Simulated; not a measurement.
Reaction: BF3 (trifluoroborane, SMILES FB(F)F) → BF2 (SMILES F[B]F, doublet) + F (doublet) (the B-F bond breaks)
Each species at its own B3LYP-D3(BJ)/def2-TZVP minimum.

Wanted: bond dissociation energy (0 K, harmonic B3LYP-D3(BJ) zero-point energies), in kJ/mol. Radicals and triplets start from unrestricted determinants; spin-orbit coupling is neglected. CBS(X,Y): correlation extrapolated as X^-3, Hartree-Fock from the larger set (Q,5: extrapolated as (X+1)exp(-9√X)). A bracket is a step between two methods taken in the basis named. Functionals run without relativity, which enters their misses. '+ core + X2C': CCSD(T) terms for core correlation (cc-pwCVTZ) and scalar relativity (cc-pVTZ-DK).

CCSD(T)/CBS(cc-pVQZ,cc-pV5Z) + [CCSDT(Q) - CCSD(T)]/cc-pVDZ + core + X2C gives 714.1 kJ/mol.

Problem. How far off this value is PBE/def2-TZVPD, in which direction, and which of these levels come nearer: r2SCAN/def2-TZVPD, PBE0/def2-TZVPD, wB97M-V/def2-TZVPD, CCSD(T)/CBS(cc-pVQZ,cc-pV5Z) + core + X2C?

Solution. PBE gives 699.7 kJ/mol, 14.4 kJ/mol below it. Differences of the others: r2SCAN/def2-TZVPD -25.3; PBE0/def2-TZVPD -27.5; wB97M-V/def2-TZVPD -4.6; CCSD(T)/CBS(cc-pVQZ,cc-pV5Z) + core + X2C -0.3 kJ/mol. Nearer than PBE: wB97M-V/def2-TZVPD, CCSD(T)/CBS(cc-pVQZ,cc-pV5Z) + core + X2C.
